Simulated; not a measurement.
Cost and result up the ladder for C6H11 (17 atoms). Charge 0, multiplicity 2. Geometry: PBE0-D4/def2-SVP.

Cartesian coordinates in Å:
```
C -0.656 -0.391 -0.886
C -0.572 1.063 -1.366
C 0.881 0.720 0.594
C 0.508 1.645 -0.515
C 0.135 -1.671 1.197
C -0.242 -0.333 0.590
H 0.981 -2.124 0.653
H -0.375 1.153 -2.449
H 0.963 2.623 -0.685
H 0.996 1.221 1.571
H -0.706 -2.382 1.159
H -1.648 -0.847 -1.033
H -1.538 1.585 -1.199
H 1.858 0.226 0.397
H -1.091 0.087 1.159
H 0.435 -1.567 2.252
H 0.072 -1.010 -1.440
```

The program on 4 threads of Arm Neoverse V1 on a shared host. Times are rough, and most runs start from the orbitals of an earlier one. PBE0-D4/def2-TZVP serves as the yardstick here, not as an exact answer. Differences are given only for rows in sets of like size (and for xTB, whose basis is part of the method), since another set adds its own error. Binding counts from free atoms at the same level (C triplet, H doublet; other spins of the atoms weren't run), without zero-point energy or a counterpoise term.

Correlated methods freeze 6 core orbitals. The rows differ in basis, and correlated rows in double-zeta sets carry the largest basis error. Another isomer (doublet) lies 0.09 eV lower at PBE0-D4/def2-TZVP; other spin states weren't run for this one.

Correlated methods converge slowly with the basis, most of all in double-zeta sets.

```csv
level,functions,wall time,binding energy per atom (eV),difference from PBE0-D4/def2-TZVP (eV)
PBE-D4/def2-SVP,139,3.9 s,4.36,–
PBE0-D4/def2-SVP,139,6.5 s,4.32,–
PBE-D4/def2-TZVP (with forces),252,8 s,4.32,0.04
revPBE-D4/def2-TZVP,252,11 s,4.23,-0.04
r2SCAN-D4/def2-TZVP,252,13 s,4.24,-0.03
PBE0-D4/def2-TZVP,252,15 s,4.27,0.00
MP2/def2-TZVP,252,15 s,4.13,-0.15
B97M-V/def2-TZVP,252,27 s,4.23,-0.05
CCSD(T)/def2-SVP,139,1.8 min,4.08,–
```
